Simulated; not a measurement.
Program: an electronic-structure code.

Input file:

```yaml
crystal:
  periodic: [false, false, false]
  atoms:
    - { symbol: O, position_ang: [-1.089683, -0.649119, -0.597917] }
    - { symbol: C, position_ang: [-0.332264, 0.541547, -0.178589] }
    - { symbol: S, position_ang: [1.511932, -0.005957, 0.16431] }
    - { symbol: H, position_ang: [-1.482504, -0.917303, 0.24898] }
    - { symbol: H, position_ang: [-0.093768, 1.018381, -1.177798] }
    - { symbol: H, position_ang: [1.486297, 0.01245, 1.541014] }
magnetization:
  spin_polarized: true
  initial_magnetization: 1
total_charge: -1
basis:
  gaussian: { orbitals: def2-SVP }
hamiltonian:
  xc: pbe
  dispersion: d4
neb:
  order_check: false
  images: 7
  f_tol: 0.05
  max_iterations: 6
  final_atoms:
    - { symbol: O, position_ang: [-1.35447085, -0.27396632, 0.03911539] }
    - { symbol: C, position_ang: [-0.30524655, 0.69464229, -0.16257012] }
    - { symbol: S, position_ang: [1.35899707, -0.12558439, 0.18868316] }
    - { symbol: H, position_ang: [-1.07625571, -1.14817423, -0.33729943] }
    - { symbol: H, position_ang: [-0.1061743, 0.7876628, -1.28427201] }
    - { symbol: H, position_ang: [1.48316034, 0.06541885, 1.556343] }
  initial_path:
    images:
      - { positions_ang: [[-1.089683, -0.649119, -0.597917], [-0.332264, 0.541547, -0.178589], [1.511932, -0.005957, 0.16431], [-1.482504, -0.917303, 0.24898], [-0.093768, 1.018381, -1.177798], [1.486297, 0.01245, 1.541014]] }
      - { positions_ang: [[-1.04435283, -0.6978963, -0.53960282], [-0.30213727, 0.50935656, -0.14767921], [1.53301102, 0.01163329, 0.15508102], [-1.56960241, -0.85547306, 0.14957253], [-0.1295174, 0.99970979, -1.14203326], [1.51260889, 0.03266872, 1.52466174]] }
      - { positions_ang: [[-0.99902266, -0.74667361, -0.48128865], [-0.27201055, 0.47716611, -0.11676942], [1.55409003, 0.02922359, 0.14585205], [-1.65670081, -0.79364311, 0.05016505], [-0.16526681, 0.98103858, -1.10626852], [1.53892079, 0.05288744, 1.50830949]] }
      - { positions_ang: [[-0.95369248, -0.79545091, -0.42297447], [-0.24188382, 0.44497567, -0.08585964], [1.57516905, 0.04681388, 0.13662307], [-1.74379922, -0.73181317, -0.04924242], [-0.20101621, 0.96236737, -1.07050378], [1.56523268, 0.07310616, 1.49195723]] }
      - { positions_ang: [[-0.90836231, -0.84422822, -0.3646603], [-0.21175709, 0.41278523, -0.05494985], [1.59624806, 0.06440418, 0.1273941], [-1.83089763, -0.66998322, -0.14864989], [-0.23676561, 0.94369616, -1.03473904], [1.59154458, 0.09332487, 1.47560498]] }
      - { positions_ang: [[-1.01988945, -0.70166274, -0.26371637], [-0.23512946, 0.48324949, -0.08185492], [1.53693531, 0.01690704, 0.14271636], [-1.64223715, -0.78953097, -0.19581228], [-0.20411778, 0.90468782, -1.09712228], [1.56444852, 0.08634837, 1.49578948]] }
      - { positions_ang: [[-1.13141658, -0.55909727, -0.16277245], [-0.25850182, 0.55371376, -0.10875998], [1.47762257, -0.03059011, 0.15803863], [-1.45357667, -0.90907873, -0.24297466], [-0.17146995, 0.86567948, -1.15950552], [1.53735246, 0.07937186, 1.51597399]] }
      - { positions_ang: [[-1.24294372, -0.41653179, -0.06182853], [-0.28187419, 0.62417802, -0.13566505], [1.41830982, -0.07808725, 0.1733609], [-1.26491619, -1.02862648, -0.29013704], [-0.13882213, 0.82667114, -1.22188876], [1.5102564, 0.07239535, 1.53615849]] }
      - { positions_ang: [[-1.35447085, -0.27396632, 0.03911539], [-0.30524655, 0.69464229, -0.16257012], [1.35899707, -0.12558439, 0.18868316], [-1.07625571, -1.14817423, -0.33729943], [-0.1061743, 0.7876628, -1.28427201], [1.48316034, 0.06541885, 1.556343]] }
```

Command:

```bash
$ dft run input.yaml --threads 1 --pin off --max-ram 2048MiB --backend cpu --events-out ev --progress --plain --runs-dir out
```

Task: What does the program answer?

Result: The input was rejected before any iteration.

```
Error: a molecule whose nuclei and cores have a total charge of 33 cannot have a net charge of -1 together with 1 unpaired electrons
```

The PBE-D4/def2-SVP path search behind this (6 atoms in its input) lasted 0.03 s of wall time on one thread of Intel Xeon 6975P-C (Granite Rapids), with a peak memory of 0.051 GiB. The host was shared, and the program was a development build.
